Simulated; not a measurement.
Input file:

```yaml
crystal:
  periodic: [false, false, false]
  atoms:
    - {symbol: Ti, position_ang: [0.000000, 0.000000, 0.000000]}
    - {symbol: N, position_ang: [0.000000, 0.000000, 5.225000]}
basis:
  gaussian: {orbitals: def2-SVP}
total_charge: 1
magnetization: {spin_polarized: false}
correlation: {method: ccsdt_q, electrons: outside_noble_gas}
```

```sh
$ dft run in.yaml --threads 1 --pin off --events-out ev --progress --plain --max-ram 2393MiB
```

The program prints:

```
785 factors; integrals over basis functions are off by at most 1.5e-7 eV
mean field evaluation 1: about -24436.9040 eV, gradient 1.1e2 eV
mean field evaluation 2: about -24436.9062 eV, gradient 1.1e2 eV
mean field evaluation 4: about -24179.9969 eV, gradient 1.7e2 eV
mean field evaluation 8: about -24541.1148 eV, gradient 3.7e0 eV
mean field evaluation 16: about -24544.7196 eV, gradient 5.1e-1 eV
mean field evaluation 32: about -24544.8488 eV, gradient 4.1e-2 eV
mean field evaluation 64: about -24081.2527 eV, gradient 2.2e2 eV
mean field evaluation 96: about -24544.8108 eV, gradient 2.8e-1 eV
mean field evaluation 128: about -24542.5980 eV, gradient 6.9e0 eV
mean field evaluation 160: about -24544.8126 eV, gradient 3.5e0 eV
...
cycle 290  -9.55849722 eV  change    2.1e-6 eV  update   8.2e-6
cycle 291  -9.55850034 eV  change   -3.1e-6 eV  update   3.0e-5
cycle 292  -9.55850087 eV  change   -5.4e-7 eV  update   2.1e-5
cycle 293  -9.55849958 eV  change    1.3e-6 eV  update   1.7e-5
cycle 294  -9.55850059 eV  change   -1.0e-6 eV  update   1.0e-5
cycle 295  -9.55849577 eV  change    4.8e-6 eV  update   2.1e-5
cycle 296  -9.55849498 eV  change    7.9e-7 eV  update   8.8e-6
cycle 297  -9.55849485 eV  change    1.3e-7 eV  update   3.0e-5
cycle 298  -9.55849510 eV  change   -2.5e-7 eV  update   2.3e-5
cycle 299  -9.55849425 eV  change    8.5e-7 eV  update   2.7e-5
Error: not converged in 300 cycles: update norm 2.680e-5, energy change -5.943e-7 eV, smallest ratio of the change in the update to the step in singles and doubles: 1.6e-2
```

The run gave no result to rely on (not converged).

Ran on 1 thread of Arm Neoverse V1, shared host: 2 min wall, 0.16 GiB peak host memory.
